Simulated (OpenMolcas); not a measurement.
# singlet HS+, step by step

Wanted: a single-point energy (UHF/3-21G), then the energy (CASSCF(2,2)/3-21G), then the energy (CASPT2(2,2)/3-21G), then a single-point energy (SC-NEVPT2(2,2)/3-21G), then the energy (MRCI(2,2)/3-21G) of singlet HS+. 

The results are computed with OpenMolcas 26.06.

2 further runs of the same task are left out: 2 that didn't finish.

## 1. Starting point

HS+ has 2 atoms, charge +1, and is taken as a singlet. SMILES of the parent species: `[SH]`. The coordinates come from a PBE0-D4/def2-TZVP relaxation. That shape belongs to the parent species and isn't relaxed for this state.

Bond lengths: S1–H2 1.346 Å.

## 2. The energy at UHF/3-21G (run 1)

step1.input reads:

```
&gateway
baslib
$CurrDir
basisset
S.3-21G....
S1 0.574560 -0.187810 0.295460 angstrom
End of Basis
basisset
H.3-21G....
H2 -0.574560 0.187810 -0.295460 angstrom
End of Basis
&seward
&scf
uhf
charge
1
scramble
0.25
prorbitals
1 1
```

The basis set 3-21G is read from a file made from the Basis Set Exchange's data (not shown).

Run with:

```bash
$ export MOLCAS_MEM=1860
$ pymolcas step1.input > step1.log
```

Standard output:

```text
--- Start Module: gateway ---
[...]
--- Stop Module: gateway /rc=_RC_ALL_IS_WELL_ ---
--- Start Module: seward ---
[...]
      Basis functions           15
--- Stop Module: seward /rc=_RC_ALL_IS_WELL_ ---
--- Start Module: scf ---
[...]
       Convergence after  16 Iterations
[...]
::    Total SCF energy                               -395.7430530108
[...]
      Total spin, S                                     0.6180374876
[...]
      Total electronic charge=   16.000000
      Total            charge=    1.000000
[...]
      Dipole Moment (debye):
      Origin of the operator (angstrom)=    0.5394   -0.1763    0.2774
                   X= -1.5941E+00               Y=  5.2106E-01               Z= -8.1974E-01           Total=  1.8667E+00
      Center of Charge (angstrom)
[...]
--- Stop Module: scf /rc=_RC_ALL_IS_WELL_ ---
[...]
```

It took 1.8 s on 1 thread of Arm Neoverse V1, shared host; peak memory 0.37 GiB.

## 3. A single-point energy at CASSCF(2,2)/3-21G (run 2)

step2.inp reads:

```
>>> EXPORT MOLCAS_PRINT=2

&GATEWAY
  BasLib=$CurrDir
  BasisSet
  S.3-21G....
  S1 0.574560 -0.187810 0.295460 angstrom
  End of Basis
  BasisSet
  H.3-21G....
  H2 -0.574560 0.187810 -0.295460 angstrom
  End of Basis

&SEWARD

&RASSCF
  FileOrb=$CurrDir/step1.UnaOrb
  Spin=1
  Nactel=2 0 0
  Inactive=7
  Ras2=2
  OrbListing=Nothing
```

The basis set 3-21G is read from a file made from the Basis Set Exchange's data (not shown).

Run with:

```bash
$ export MOLCAS_MEM=1860
$ pymolcas step2.inp > step2.log
```

Standard output:

```text
--- Start Module: gateway ---
[...]
--- Stop Module: gateway /rc=_RC_ALL_IS_WELL_ ---
--- Start Module: seward ---
[...]
      Basis functions           15
--- Stop Module: seward /rc=_RC_ALL_IS_WELL_ ---
--- Start Module: rasscf ---
[...]
      Number of active orbitals                  2
[...]
      Spin quantum number                      0.0
[...]
      Active orbitals                            2
[...]
      Number of CSFs                             3
[...]
      Number of root(s) required                 1
[...]
      Convergence after  7 iterations
[...]
      printout of CI-coefficients larger than  0.05 for root  1
      energy=    -395.714983
      conf/sym  11     Coeff  Weight
             2  ud   1.00000 1.00000
      Natural orbitals and occupation numbers for root  1
      sym 1:   1.000000   1.000000
      ************************************************************************************************************************
      *                                                    Final results                                                     *
[...]
::    RASSCF root number  1 Total energy:   -395.71498278
[...]
      Total electronic charge=   16.000000
      Total            charge=    1.000000
[...]
      Dipole Moment (debye):
      Origin of the operator (angstrom)=    0.5394   -0.1763    0.2774
                   X= -1.6050E+00               Y=  5.2464E-01               Z= -8.2535E-01           Total=  1.8795E+00
      Center of Charge (angstrom)
[...]
--- Stop Module: rasscf /rc=_RC_ALL_IS_WELL_ ---
[...]
```

It took 1.6 s on 1 thread of Arm Neoverse V1, shared host; peak memory 0.37 GiB.

## 4. A single-point energy at CASPT2(2,2)/3-21G (run 3)

step3.input reads:

```
&GATEWAY
 BasLib = $CurrDir
 BasisSet
 S.3-21G....
 S1 0.574560 -0.187810 0.295460 angstrom
 End of Basis
 BasisSet
 H.3-21G....
 H2 -0.574560 0.187810 -0.295460 angstrom
 End of Basis

&SEWARD

&RASSCF
 FileOrb = $CurrDir/step2.RasOrb
 Spin = 1
 Nactel = 2 0 0
 Inactive = 7
 Ras2 = 2
 OrbListing = Nothing

&CASPT2
 Imaginary = 0.1
 Frozen = 5
```

The basis set 3-21G is read from a file made from the Basis Set Exchange's data (not shown).

Run with:

```bash
$ export MOLCAS_MEM=1860
$ pymolcas step3.input > step3.log
```

Standard output:

```text
--- Start Module: gateway ---
[...]
--- Stop Module: gateway /rc=_RC_ALL_IS_WELL_ ---
[...]
      Basis functions           15
[...]
--- Start Module: rasscf ---
[...]
      Number of active orbitals                  2
[...]
      Spin quantum number                      0.0
[...]
      Active orbitals                            2
[...]
      Number of CSFs                             3
[...]
      Number of root(s) required                 1
[...]
      Convergence after  4 iterations
[...]
      printout of CI-coefficients larger than  0.05 for root  1
      energy=    -395.714983
      conf/sym  11     Coeff  Weight
             2  ud   1.00000 1.00000
      Natural orbitals and occupation numbers for root  1
      sym 1:   1.000000   1.000000
      ************************************************************************************************************************
      *                                                    Final results                                                     *
[...]
::    RASSCF root number  1 Total energy:   -395.71498278
[...]
      Total electronic charge=   16.000000
      Total            charge=    1.000000
[...]
      Dipole Moment (debye):
      Origin of the operator (angstrom)=    0.5394   -0.1763    0.2774
                   X= -1.6050E+00               Y=  5.2464E-01               Z= -8.2535E-01           Total=  1.8795E+00
      Center of Charge (angstrom)
[...]
--- Stop Module: rasscf /rc=_RC_ALL_IS_WELL_ ---
--- Start Module: caspt2 ---
[...]
      E2 (Variational):          -0.0315538051
      Total energy:            -395.7465365822
[...]
      Reference weight:           0.98644
[...]
::    CASPT2 Root  1     Total energy:   -395.74653658
[...]
--- Stop Module: caspt2 /rc=_RC_ALL_IS_WELL_ ---
[...]
```

Run time: 1.6 s. Hardware: 1 thread of Arm Neoverse V1, shared host; peak memory 0.37 GiB.

## 5. A single-point energy at SC-NEVPT2(2,2)/3-21G (run 4)

step4.inp reads:

```
* HS NEVPT2
>>> EXPORT MOLCAS_PRINT=2
&GATEWAY
BasLib = $CurrDir
BasisSet
S.3-21G....
S1 0.574560 -0.187810 0.295460 angstrom
End of Basis
BasisSet
H.3-21G....
H2 -0.574560 0.187810 -0.295460 angstrom
End of Basis
&SEWARD
&RASSCF
FileOrb = $CurrDir/step2.RasOrb
Spin = 1
Nactel = 2 0 0
Inactive = 7
Ras2 = 2
OrbListing = Nothing
&CASPT2
SC-NEVPT2
Frozen = 5
```

The basis set 3-21G is read from a file made from the Basis Set Exchange's data (not shown).

Run with:

```bash
$ export MOLCAS_MEM=1860
$ pymolcas step4.inp > step4.log
```

Standard output:

```text
--- Start Module: gateway ---
[...]
--- Stop Module: gateway /rc=_RC_ALL_IS_WELL_ ---
[...]
      Basis functions           15
[...]
--- Start Module: rasscf ---
[...]
      Number of active orbitals                  2
[...]
      Spin quantum number                      0.0
[...]
      Active orbitals                            2
[...]
      Number of CSFs                             3
[...]
      Number of root(s) required                 1
[...]
      Convergence after  4 iterations
[...]
      printout of CI-coefficients larger than  0.05 for root  1
      energy=    -395.714983
      conf/sym  11     Coeff  Weight
             2  ud   1.00000 1.00000
      Natural orbitals and occupation numbers for root  1
      sym 1:   1.000000   1.000000
      ************************************************************************************************************************
      *                                                    Final results                                                     *
[...]
::    RASSCF root number  1 Total energy:   -395.71498278
[...]
      Total electronic charge=   16.000000
      Total            charge=    1.000000
[...]
      Dipole Moment (debye):
      Origin of the operator (angstrom)=    0.5394   -0.1763    0.2774
                   X= -1.6050E+00               Y=  5.2464E-01               Z= -8.2535E-01           Total=  1.8795E+00
      Center of Charge (angstrom)
[...]
--- Stop Module: rasscf /rc=_RC_ALL_IS_WELL_ ---
--- Start Module: caspt2 ---
[...]
      E2 (Variational):          -0.0306737820
[...]
      E2 (Variational):          -0.0306737820
      Total energy:            -395.7456565591
[...]
      Reference weight:           0.98713
[...]
::    SC-NEVPT2 Root  1     Total energy:   -395.74565656
[...]
--- Stop Module: caspt2 /rc=_RC_ALL_IS_WELL_ ---
[...]
```

Wall time 1.6 s (1 thread of Arm Neoverse V1, shared host); peak memory 0.37 GiB.

## 6. A single-point energy at MRCI(2,2)/3-21G (run 5)

step5.inp reads:

```
&GATEWAY
BASLIB = $CurrDir
BASISSET
S.3-21G....
S1 0.574560 -0.187810 0.295460 angstrom
End of Basis
BASISSET
H.3-21G....
H2 -0.574560 0.187810 -0.295460 angstrom
End of Basis
&SEWARD
&RASSCF
FILEORB = $CurrDir/step2.RasOrb
SPIN = 1
NACTEL = 2 0 0
INACTIVE = 7
RAS2 = 2
ORBLISTING = Nothing
&MOTRA
LUMORB
FROZEN = 5
&GUGA
ELECTRONS = 6
SPIN = 1
INACTIVE = 2
ACTIVE = 2
CIALL = 1
&MRCI
SDCI
```

The basis set 3-21G is read from a file made from the Basis Set Exchange's data (not shown).

Run with:

```bash
$ export MOLCAS_MEM=1860
$ pymolcas step5.inp > step5.log
```

Standard output:

```text
--- Start Module: gateway ---
[...]
--- Stop Module: gateway /rc=_RC_ALL_IS_WELL_ ---
[...]
      Basis functions           15
[...]
      Number of active orbitals                  2
[...]
      Spin quantum number                      0.0
[...]
      Active orbitals                            2
[...]
      Number of CSFs                             3
[...]
      Number of root(s) required                 1
[...]
      Convergence after  4 iterations
[...]
      printout of CI-coefficients larger than  0.05 for root  1
      energy=    -395.714983
      conf/sym  11     Coeff  Weight
             2  ud   1.00000 1.00000
      Natural orbitals and occupation numbers for root  1
      sym 1:   1.000000   1.000000
      ************************************************************************************************************************
      *                                                    Final results                                                     *
[...]
::    RASSCF root number  1 Total energy:   -395.71498278
[...]
      Dipole Moment (debye):
      Origin of the operator (angstrom)=    0.5394   -0.1763    0.2774
                   X= -1.6050E+00               Y=  5.2464E-01               Z= -8.2535E-01           Total=  1.8795E+00
      Center of Charge (angstrom)
[...]
--- Start Module: guga ---
[...]
--- Stop Module: guga /rc=_RC_ALL_IS_WELL_ ---
--- Start Module: mrci ---
[...]
       (But an ACPF correction will be computed)
       USE THE DEFAULT ACPF G-VALUE GFAC=  0.33333333333333331
[...]
                      CI ENERGY:  -395.75518543
[...]
                ACPF CORRECTION:    -0.00064196
[...]
      Total electronic charge=   16.000000
      Total            charge=    1.000000
[...]
     ACPF CORRECTION:     -0.00064196
[...]
  CI State   1     Total energy:   -395.75518543     QDav:     -0.00097069     QACPF:     -0.00064196
[...]
```

Run time: 1.7 s. Hardware: 1 thread of Arm Neoverse V1, shared host; peak memory 0.37 GiB.

## 7. Outcome

| quantity | value |
| --- | --- |
| run 1, UHF/3-21G: total energy | -395.74305 Eh |
| run 1, UHF/3-21G: HOMO energy | -21.96 eV |
| run 1, UHF/3-21G: LUMO energy | -9.36 eV |
| run 1, UHF/3-21G: HOMO–LUMO gap | 12.60 eV |
| run 1, UHF/3-21G: ⟨S²⟩ | 1.000 |
| run 2, CASSCF(2,2)/3-21G: total energy | -395.71498 Eh |
| run 3, CASPT2(2,2)/3-21G: total energy | -395.74654 Eh |
| run 4, SC-NEVPT2(2,2)/3-21G: total energy | -395.74566 Eh |
| run 5, MRCI(2,2)/3-21G: total energy | -395.75519 Eh |

What this shows: ⟨S²⟩ (run 1, UHF/3-21G) is 1.00 where a pure singlet has 0.00: the reference is spin-contaminated.
